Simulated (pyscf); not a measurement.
`[CH4]` + `[SH][Zn][SeH]` -> `[CH3][Zn][SH]` + `[SeH2]`, a four-centre exchange (singlet surface; C–H, Se–Zn broken, C–Zn, H–Se formed). Single points on ωB97X-D3(BJ)/def2-SVP structures (PySCF, gas phase). Energies in eV from the separated reactants.

Small-basis levels: PySCF, no dispersion term, spherical d functions. AM1 to PM7: differences of heats of formation from MOPAC. GFN2-xTB: tblite. Cost: rough CPU time at the saddle relative to B3LYP/6-31G*+LANL2DZ, from one job on a shared machine.

```
level                       barrier  reaction energy        cost
-----------------------  ----------  ---------------  ----------
MP2/6-31G*+LANL2DZ             2.49            +1.50         0.1
BP86/6-31G*+LANL2DZ      (withheld)            +1.48           2
B3LYP/STO-3G             (withheld)            +1.46           3
B3LYP/6-311+G**+LANL2DZ        2.10            +1.27           2
PBE/def2-SVP                   1.64            +1.25           2
B3LYP/def2-SVP                 2.04            +1.30           2
GFN2-xTB                       2.40            +1.60           –
PM3                            0.48            +1.55           –
PM7                            1.86            +1.16           –
ωB97M-D3(BJ)/def2-TZVP   (withheld)            +1.32           –
```

Task: Complete the blanks.

Result: 
- BP86/6-31G*+LANL2DZ, barrier: 1.96
- B3LYP/STO-3G, barrier: 2.82
- ωB97M-D3(BJ)/def2-TZVP, barrier: 2.11

Against the last row the barrier runs from -1.63 (PM3) to +0.71 eV (B3LYP/STO-3G). At PM3 this geometry lies under one side, so the entry may be no barrier of that level: it is a single point on another level's saddle. ωB97M-D3(BJ)/def2-TZVP has limits of its own. On the product side the descent ends in an adduct with a Se–Zn contact, 0.31 eV under the separated species and 0.93 eV under the saddle at ωB97X-D3(BJ)/def2-TZVP. What is counted as broken (Se–Zn) persists as a longer contact in the product adduct; parting that adduct is a step of its own. One saddle was located; it need not be the lowest between these sides. In the def2 sets elements up to Kr have no core potential.
